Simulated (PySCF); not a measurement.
Lewis adducts of Ga(CH3)3. All species are isolated molecules in the gas phase. One relaxed conformer stands for each flexible species; it need not be the lowest. Strings in code marks are SMILES.

Method: M06-2X/def2-TZVP // PBE0-D3(BJ)/def2-SVP (PySCF). Excitations are Tamm–Dancoff values on a coarser integration grid. The basis has no diffuse functions, so Rydberg states are missing or too high.

```json
[
 {"species": "adduct with NCH", "S1 oscillator strength": "0.000", "S1–T1 gap (TDA) (eV)": "–"},
 {"species": "free base NCH", "S1 oscillator strength": "0.000", "S1–T1 gap (TDA) (eV)": "–"},
 {"species": "free base H2S (`S`)", "S1 oscillator strength": "–", "S1–T1 gap (TDA) (eV)": "–"},
 {"species": "free base S(CH3)2 (`S(C)C`)", "S1 oscillator strength": "0.000", "S1–T1 gap (TDA) (eV)": "___"}
]
```

Question: Fill in the missing entries.

Answer: 
- free base S(CH3)2 (`S(C)C`), S1–T1 gap (TDA) (eV): 0.40
